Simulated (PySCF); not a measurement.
A molecule has these computed properties:

* **highest occupied level (PBE0/def2-TZVPD, PySCF; gas phase, geometry PBE-D3(BJ)/def2-TZVPD)**: -7.88 eV
* **highest occupied level (PBE/def2-TZVPD, PySCF; gas phase, geometry PBE0-D3(BJ)/def2-TZVPD)**: -6.10 eV
* **dipole moment (ωB97X/def2-TZVPD, PySCF; gas phase, geometry PBE-D3(BJ)/def2-TZVPD)**: 6.38 D
* **mean static polarisability (ωB97X/def2-TZVPD, PySCF; gas phase, geometry PBE-D3(BJ)/def2-TZVPD)**: 9.72 bohr³
* **orbital gap (r2SCAN/def2-TZVPD, PySCF; gas phase, geometry PBE0-D3(BJ)/def2-TZVPD)**: 5.56 eV
* **orbital gap (PBE0/def2-TZVPD, PySCF; gas phase, geometry PBE-D3(BJ)/def2-TZVPD)**: 6.83 eV
* **mean static polarisability (PBE/def2-TZVPD, PySCF; gas phase, geometry PBE0-D3(BJ)/def2-TZVPD)**: 11.3 bohr³
* **highest occupied level (ωB97X/def2-TZVPD, PySCF; gas phase, geometry PBE-D3(BJ)/def2-TZVPD)**: -10.46 eV
* **dipole moment (PBE0/def2-TZVPD, PySCF; gas phase, geometry PBE-D3(BJ)/def2-TZVPD)**: 6.31 D

**Question.** Which substance is it?
A. Li2 (SMILES [Li][Li])
B. ClLi (SMILES [Li][Cl])
C. CH3Li (SMILES [Li][CH3])
D. FLi (SMILES [Li][F])

**Answer.** D, FLi (SMILES [Li][F]). The others differ: Li2 (SMILES [Li][Li]) has mean static polarisability 197 bohr³ (PBE/def2-TZVPD, PySCF; gas phase, geometry B3LYP-D3(BJ)/def2-TZVPD) and highest occupied level -3.23 eV (PBE/def2-TZVPD, PySCF; gas phase, geometry B3LYP-D3(BJ)/def2-TZVPD); CH3Li (SMILES [Li][CH3]) has mean static polarisability 43.3 bohr³ (PBE/def2-TZVPD, PySCF; gas phase, geometry B3LYP-D3(BJ)/def2-TZVPD) and orbital gap 3.47 eV (r2SCAN/def2-TZVPD, PySCF); ClLi (SMILES [Li][Cl]) has mean static polarisability 28.8 bohr³ (PBE/def2-TZVPD, PySCF) and orbital gap 5.82 eV (PBE0/def2-TZVPD, PySCF; gas phase, geometry PBE0-D3(BJ)/def2-TZVPD).
